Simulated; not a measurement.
Input:

Input:
```yaml
crystal:
  periodic: [false, false, false]
  atoms:
    - {symbol: C, position_ang: [0.00313871, 0.00322016, 0.46466816]}
    - {symbol: C, position_ang: [0.00177110, 1.41418985, -0.05949539]}
    - {symbol: H, position_ang: [-0.00580762, 1.46685517, -1.19524775]}
    - {symbol: H, position_ang: [-0.87855294, 1.98317546, 0.26908926]}
    - {symbol: H, position_ang: [0.88819067, 1.98046155, 0.25717418]}
    - {symbol: C, position_ang: [1.22363514, -0.70949310, -0.05303159]}
    - {symbol: H, position_ang: [1.26834455, -0.74770811, -1.18850734]}
    - {symbol: H, position_ang: [2.15786680, -0.22632205, 0.26389091]}
    - {symbol: H, position_ang: [1.27221630, -1.75500801, 0.28046707]}
    - {symbol: C, position_ang: [-1.22641294, -0.70572957, -0.03650824]}
    - {symbol: H, position_ang: [-1.28655024, -0.74378352, -1.17127689]}
    - {symbol: H, position_ang: [-1.27370326, -1.75109721, 0.29763699]}
    - {symbol: H, position_ang: [-2.15479637, -0.21969735, 0.29297591]}
basis:
  gaussian:
    orbitals: def2-TZVPD
hamiltonian:
  xc: {name: r2SCANh}
total_charge: -1
output: {forces: true}
```

### Question
Predict the final energy.

### Answer
-157.72777 Eh (r2SCANh/def2-TZVPD). The basis has 229 functions.

It need not be the lowest isomer of its formula. Whether it binds its extra electron was not tested at this geometry.
